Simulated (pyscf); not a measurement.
Structures and frequencies: ωB97X-D3(BJ)/def2-SVP in PySCF.

### Question
Estimate the classical barrier height and the reaction energy of H₆Si₄ (SMILES [SiH]1=[SiH][SiH2][SiH2]1) + H₂ (SMILES [H][H]) → :HSi–SiH₂–SiH₂–SiH₃ (SMILES [SiH][SiH2][SiH2][SiH3]) [singlet] at ωB97M-D3(BJ)/def2-TZVP. The step runs on the singlet surface, breaks Si–Si, H–H and forms H–Si, H–Si; take the separated reactants as zero.

### Answer
ΔE‡ = 24.5 kcal/mol, ΔE = -13.5 kcal/mol. Zero-point energy shifts the barrier by +2.0 kcal/mol. It is a concerted two-bond exchange, with an imaginary mode of 971i cm⁻¹. On the product side the descent ends in a point that may be a rotor saddle (no frequency run), 2.1 kcal/mol over the lowest minimum found and 33.3 kcal/mol under the saddle at ωB97X-D3(BJ)/def2-TZVP. What is counted as broken (Si–Si) persists as a longer contact within the single product molecule where the descent ends. At ωB97X-D3(BJ)/def2-TZVP the barrier from the zero used here is 28.6 kcal/mol. :HSi–SiH₂–SiH₂–SiH₃ [singlet] is closed by a dative Si–Si, H–Si contact. :HSi–SiH₂–SiH₂–SiH₃ [singlet] lies 30.1 kcal/mol over its isomer cyclic H₈Si₄ (SMILES [SiH2]1[SiH2][SiH2][SiH2]1) (electronic energy, ωB97M-D3(BJ)/def2-TZVP). One saddle was located; it need not be the lowest between these sides.
